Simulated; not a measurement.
How the longitudinal phonon frequency at X of fcc Ag moves with the method

No measured value is used here.

```tsv
level (code)	value (cm⁻¹)	cell (Å³/atom)
LDA	186	16.01
PBE	156	17.84
PBEsol	…	16.66
r²SCAN	163	17.28
```

### Question
Some entries are withheld; supply them.

### Answer

- PBEsol, value (cm⁻¹): 176

Each level is taken at its own relaxed cell. Cutoffs differ between the levels. The program's density-functional and Hartree–Fock values are scalar-relativistic unless marked +SOC, with PAW data made under PBE.
